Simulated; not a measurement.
hcp Sc, treated with PBE (plane waves, PAW).

A relaxed, unreconstructed slab of the (11-20) face has 16 atoms, two equal faces of 29.807 Å² each and an energy of -34168.2870 eV. A bulk cell of 4 atoms with the same orientation and in-plane k mesh has -8543.2441 eV. Energies are extrapolated to zero smearing.

Numerical settings: plane-wave cutoff 500 eV, 12×10×1 k mesh (along the axes of the cell as run), Fermi–Dirac smearing 0.1 eV, scalar-relativistic PAW data made under PBE.

Worked out: γ = (E_slab − N E_bulk per atom)/2A = [-34168.2870 − 16 × (-8543.2441/4)]/(2 × 29.807) = 0.0787 eV/Å². With 16.022 J/m² per eV/Å² this is 1.26 J/m², or 2.34 eV per surface cell and face.
